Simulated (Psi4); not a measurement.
# C2H3 (SMILES [CH]=C), run twice

Aim: a single-point energy of C2H3 at UMP3/aug-cc-pVDZ (ZORA, density fitting for correlation).

Program for the calculation: Psi4 1.11.

**1. The molecule**

The species is C2H3 (5 atoms), meant as a doublet with charge 0. SMILES: `[CH]=C`. The shape is that of a GFN2-xTB optimisation.

Bond lengths: C1–C2 1.288 Å, C1–H3 1.065 Å, C2–H4 1.094 Å, C2–H5 1.082 Å. Angles: C1–C2–H4 124.3°, C1–C2–H5 122.2°, C2–C1–H3 139.3°, H4–C2–H5 113.5°.

**2. First attempt**

File c2h3.inp:

```
memory 1600 MB

molecule system {
  0 2
  C      0.488520    -0.426400     0.565940
  C     -0.135750     0.376760    -0.223760
  H      0.488770    -1.456780     0.834720
  H     -0.941450     0.075310    -0.899950
  H      0.099910     1.431120    -0.276960
  units angstrom
}

set basis aug-cc-pVDZ
set reference uhf
set scf_type pk
set mp_type df
set relativistic zora

e_tot = energy('pbe1pbe')
print_variables()
```

Launch:

```
psi4 -i c2h3.inp -o c2h3.out -n 1
```

c2h3.out:

```text
Psi4 1.11 release

psi4.driver.p4util.exceptions.MissingMethodError: Method=pbe1pbe is not available for any derivative level.

Printing out the relevant lines from the Psithon --> Python processed input file:
    core.set_global_option("BASIS", "aug-cc-pVDZ")
    core.set_global_option("REFERENCE", "uhf")
    core.set_global_option("SCF_TYPE", "pk")
    core.set_global_option("MP_TYPE", "df")
    core.set_global_option("RELATIVISTIC", "zora")
--> e_tot = energy('pbe1pbe')
    print_variables()

!------------------------------------------------------------!
!                                                            !
!  Method=pbe1pbe is not available for any derivative level. !
!                                                            !
!------------------------------------------------------------!

    Psi4 run time: 0:00:00.15
```

Wall time 0.9 s (1 thread of Intel Xeon 6975P-C (Granite Rapids), shared host); peak memory 0.13 GiB.

**3. What went wrong**

The program refused the input.

The telling line is `Method=pbe1pbe is not available for any derivative level.`. The fault: the keyword for the method is given a word that it doesn't take. To mend it: method MP3 in place of PBE1PBE.

**4. The mended input**

File job.in:

```
memory 1600 MB

molecule {
  0 2
  C      0.488520    -0.426400     0.565940
  C     -0.135750     0.376760    -0.223760
  H      0.488770    -1.456780     0.834720
  H     -0.941450     0.075310    -0.899950
  H      0.099910     1.431120    -0.276960
  units angstrom
}

set basis aug-cc-pVDZ
set reference uhf
set scf_type pk
set mp_type df
set relativistic zora

e, wfn = energy('mp3', return_wfn=True)
```

Launch:

```
psi4 -n 1 job.in job.out
```

job.out:

```text
[...]
  Running in c1 symmetry.
[...]
  Nuclear repulsion =   28.740158547655156
[...]
  Multiplicity = 2
[...]
  Nalpha       = 8
  Nbeta        = 7
[...]
    Number of basis functions: 73
[...]
   @UHF iter   1:   -77.36082848481972   -7.66669e-01   4.38327e-03 ADIIS/DIIS
[...]
   @UHF iter  16:   -77.44465602120799   -3.86535e-12   5.56868e-09 DIIS
[...]
   @S^2 Observed:                9.083996455E-01
[...]
    Orbital Energies [Eh]
    ---------------------
    Alpha Occupied:
       1A    -11.270945     2A    -11.242111     3A     -1.058803
       4A     -0.794132     5A     -0.641861     6A     -0.603789
       7A     -0.411566     8A     -0.396731
    Alpha Virtual:
       9A      0.039268    10A      0.048426    11A      0.054921
      12A      0.102251    13A      0.109441    14A      0.120902
      15A      0.128784    16A      0.162487    17A      0.177926
      18A      0.186063    19A      0.216155    20A      0.242194
      21A      0.276535    22A      0.293964    23A      0.340327
      24A      0.387751    25A      0.397128    26A      0.411478
[...]
  @UHF Final Energy:   -77.44465602120799
   => Energetics <=
    Nuclear Repulsion Energy =             28.7401585476551560
    One-Electron Energy =                -160.1001927778245886
    Two-Electron Energy =                  53.9153782089614566
    Total Energy =                        -77.4446560212079902
  UHF NO Occupations:
  HONO-2 :    6  A 1.9966843
  HONO-1 :    7  A 1.9242964
[...]
 Multipole Moments:
 ------------------------------------------------------------------------------------
     Multipole            Electronic (a.u.)      Nuclear  (a.u.)        Total (a.u.)
 ------------------------------------------------------------------------------------
 L = 1.  Multiply by 2.5417464519 to convert [e a0] to [Debye]
 Dipole X            :          0.5684916           -0.7342752           -0.1657835
 Dipole Y            :         -0.2131919            0.1033318           -0.1098601
 Dipole Z            :          0.5859535           -0.7122409           -0.1262874
 Magnitude           :                                                    0.2355885
[...]
	DF-SCS-MP2 Total Energy (a.u.)     :   -77.68861645495033
	DF-SOS-MP2 Total Energy (a.u.)     :   -77.68793654164220
	DF-SCS(N)-MP2 Total Energy (a.u.)  :   -77.54705528254355
[...]
	DF-MP2 Total Energy (a.u.)         :   -77.68997628156657
[...]
	DF-MP3 Total Energy (a.u.)         :   -77.71512904058717
[...]
```

It took 11 s on 1 thread of Intel Xeon 6975P-C (Granite Rapids), shared host; peak memory 0.41 GiB.

**5. Summary of results**

Level: UMP3/aug-cc-pVDZ (ZORA, density fitting for correlation).

```
                                                  quantity         value
                                              total energy  -77.71513 Eh
HOMO energy (Hartree–Fock orbitals) (highest over α and β)     -10.80 eV
 LUMO energy (Hartree–Fock orbitals) (lowest over α and β)       1.06 eV
                                        correlation energy    -270.5 mEh
                         ⟨S²⟩ of the reference determinant         0.908
```

**Reading.** ⟨S²⟩ is 0.91 where a pure doublet has 0.75: the reference is spin-contaminated.
